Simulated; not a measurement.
Surface energy of the (111) face of fcc Al at several levels of theory

No measured value is used here.

| level (code) | value (J/m²) |
|---|---|
| LDA | 0.98 |
| PBE | ? |
| PBEsol | 0.96 |

Some entries are withheld; supply them.


- PBE, value (J/m²): 0.82

Computed faces are unreconstructed. Each level is taken at its own relaxed cell. The program's density-functional and Hartree–Fock values are scalar-relativistic unless marked +SOC, with PAW data made under PBE.
